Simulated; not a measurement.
fcc Sr was calculated with PBE (plane waves, PAW).

A relaxed, unreconstructed slab of the (311) face has 11 atoms, two equal faces of 30.230 Å² each and an energy of -38984.9247 eV. A bulk cell of 11 atoms with the same orientation and in-plane k mesh has -38986.4386 eV. Energies are extrapolated to zero smearing.

Run with plane-wave cutoff 500 eV, 14×14×1 k mesh (along the axes of the cell as run), Fermi–Dirac smearing 0.1 eV, scalar-relativistic PAW data made under PBE.

Worked out: γ = (E_slab − N E_bulk per atom)/2A = [-38984.9247 − 11 × (-38986.4386/11)]/(2 × 30.230) = 0.0250 eV/Å². With 16.022 J/m² per eV/Å² this is 0.40 J/m², or 0.76 eV per surface cell and face.
